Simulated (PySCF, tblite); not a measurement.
Isomers of C4H10P2, one GFN2-xTB conformer each. Single-point energies are computed at PBE0/pcSseg-1 (PySCF, gas phase, no added dispersion term), electronic only.

Question: Rank them by PBE0/pcSseg-1 energy, lowest first (kJ/mol).
A. `[CH3:1][C@@H:2]1[C@H:3]([CH3:4])[P:5]1[PH2:6]` with C3–P5–P6–H -107° and 161°
B. `[CH3:1]/[CH:2]=[P:3]/[CH2:4][CH2:5][PH2:6]` with C2–P3–C4–C5 96°, P3–C4–C5–P6 32°, C4–C5–P6–H 159° and 66°
C. `[CH2:1]=[CH:2][CH2:3][P:4]([CH3:5])[PH2:6]` with C1–C2–C3–P4 105°, C2–C3–P4–C5 -166°, C3–P4–P6–H 91° and -177°
D. `[CH2:1]1[CH2:2][PH:3][CH2:4][CH2:5][PH:6]1` with P6–C1–C2–P3 -65°, C1–C2–P3–C4 55°, C2–P3–C4–C5 -55°, P3–C4–C5–P6 65°

Answer: D (0.0), A (39.8), C (67.7), B (131.1).

GFN2-xTB itself gives, in the same order: 0.0, 8.0, 53.1, 107.3. Both levels put the same isomer lowest; measured from each level's own lowest isomer, the values differ by up to 31.8 kJ/mol (C[C@@H]1[C@H](C)P1P: 8.0 against 39.8).

Which frontier levels, dipoles and rotational constants go with these structures?

```
             SMILES  HOMO (eV, PBE0/pcSseg-1)  LUMO (eV)  dipole (D)     A, B, C (MHz)
           C1CPCCP1                     -6.56       0.96        0.00  3507, 1976, 1394
C[C@@H]1[C@H](C)P1P                     -6.64       0.20        0.93  3858, 1466, 1255
          C=CCP(C)P                     -6.32       0.08        0.68  2999, 1732, 1255
          C/C=P/CCP                     -6.31      -1.32        1.85  4202, 1244, 1118
```

What happens when harmonic zero-point energies from GFN2-xTB frequencies are added?

```json
{"SMILES": "C1CPCCP1", "ZPE (kJ/mol)": "337.2", "electronic (kJ/mol)": "0.0", "with ZPE (kJ/mol)": "0.0"}
{"SMILES": "C[C@@H]1[C@H](C)P1P", "ZPE (kJ/mol)": "333.5", "electronic (kJ/mol)": "39.8", "with ZPE (kJ/mol)": "36.1"}
{"SMILES": "C=CCP(C)P", "ZPE (kJ/mol)": "325.9", "electronic (kJ/mol)": "67.7", "with ZPE (kJ/mol)": "56.4"}
{"SMILES": "C/C=P/CCP", "ZPE (kJ/mol)": "330.0", "electronic (kJ/mol)": "131.1", "with ZPE (kJ/mol)": "123.8"}
```

The zero-point energies span 11.3 kJ/mol. The order is unchanged.

Wall time of the runs with 16 atoms in the input, where recorded: PBE0/pcSseg-1 NMR shielding in PySCF (4 runs), 21 to 29 s each. They ran on one thread of Arm Neoverse V1 or Intel Xeon Platinum 8488C (where recorded). Some hosts were shared, so the times are rough.
